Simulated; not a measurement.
The input, for the program:

```yaml
crystal:
  periodic: [false, false, false]
  atoms:
    - {symbol: P, position_ang: [0.003843, 0.005933, -0.071878]}
    - {symbol: H, position_ang: [1.192416, -0.010907, 0.739101]}
    - {symbol: H, position_ang: [-0.628395, 1.022154, 0.727026]}
    - {symbol: H, position_ang: [-0.682109, -1.193563, 0.742674]}
basis:
  gaussian: {orbitals: aug-cc-pVTZ}
total_charge: -1
magnetization: {spin_polarized: false, initial_magnetization: 1}
correlation: {method: ccsdt_q, electrons: outside_noble_gas}
```

```sh
$ dft run in.yaml --threads 2 --pin off --events-out ev --progress --plain --max-ram 16896MiB --backend cuda --devices 0, --max-vram 18GiB
```

**Question.** Roughly how long does this take on 2 threads of AMD EPYC 7R13 with a shared H100 80 GB, shared host, and how much host memory?

**Answer.** 42 s wall and 1.3 GiB.

```
1394 factors; integrals over basis functions are off by at most 1.1e-7 eV
mean field evaluation 1: about -9316.5891 eV, gradient 1.9e1 eV
mean field evaluation 2: about -9316.5921 eV, gradient 1.8e1 eV
mean field evaluation 4: about -9318.4291 eV, gradient 1.8e0 eV
mean field evaluation 8: about -9318.4579 eV, gradient 1.2e-1 eV
mean field evaluation 16: about -9318.4583 eV, gradient 4.1e-5 eV
mean field evaluation 32: about -9317.7829 eV, gradient 6.7e-6 eV
mean field evaluation 64: about -9318.4433 eV, gradient 1.1e0 eV
mean field evaluation 96: about -9318.4036 eV, gradient 3.8e0 eV
mean field evaluation 128: about -9317.1723 eV, gradient 5.9e-1 eV
mean field evaluation 160: about -9316.8422 eV, gradient 5.5e-1 eV
...
a density is far from that of the atoms, so the factors are made again for it
1447 factors; integrals over basis functions are off by at most 1.1e-7 eV
...
mean field -9318.45828134 eV, -342.4470255613 hartree, gradient 6.3e-6 eV, S^2 0.750000; 18 other end points of the search recorded, 0 dependent functions left out
...
determinant -9318.45828134 eV, -342.4470255613 hartree, with singles and doubles -9324.33847262 eV, -342.6631186050 hartree
determinant -9317.78294343 eV, -342.4222073508 hartree, with singles and doubles -9323.53283605 eV, -342.6335120074 hartree
determinant -9317.75583886 eV, -342.4212112764 hartree, with singles and doubles -9323.52539405 eV, -342.6332385189 hartree
determinant -9317.00674929 eV, -342.3936827424 hartree, with singles and doubles -9322.85210566 eV, -342.6084956268 hartree
determinant -9316.94721925 eV, -342.3914950540 hartree, with singles and doubles -9322.96118694 eV, -342.6125042902 hartree
determinant -9316.83020663 eV, -342.3871949192 hartree, with singles and doubles -9322.80139984 eV, -342.6066322225 hartree
determinant -9315.70143565 eV, -342.3457133510 hartree, with singles and doubles -9321.74943543 eV, -342.5679732434 hartree
5 core orbitals not correlated: weight in the atoms' cores, before any rotation towards them, 1.000 or more for the frozen orbitals, at most 0.000 for the correlated occupied ones
reference -9318.45828134 eV, -342.4470255613 hartree; 5, 4 occupied and 109, 110 virtual orbitals, 1447 factors
second order -4.95757554 eV of doubles, -0.00181087 eV of singles
...
cycle   7  -6.02633618 eV  change    2.4e-3 eV  update   1.3e-3
cycle   8  -6.02762596 eV  change   -1.3e-3 eV  update   7.2e-4
cycle   9  -6.02799135 eV  change   -3.7e-4 eV  update   2.9e-4
cycle  10  -6.02749149 eV  change    5.0e-4 eV  update   1.2e-4
cycle  11  -6.02769245 eV  change   -2.0e-4 eV  update   4.8e-5
cycle  12  -6.02768011 eV  change    1.2e-5 eV  update   1.8e-5
cycle  13  -6.02769379 eV  change   -1.4e-5 eV  update   8.4e-6
cycle  14  -6.02769198 eV  change    1.8e-6 eV  update   3.8e-6
cycle  15  -6.02768849 eV  change    3.5e-6 eV  update   1.6e-6
cycle  16  -6.02768747 eV  change    1.0e-6 eV  update   8.5e-7
perturbative correction -0.01069064 eV, -0.0003928739 hartree
Total energy: -9324.49665945 eV, -342.6689318639 hartree
```

For the same geometry and basis UCCSDT(Q) lies 0.8 meV lower.
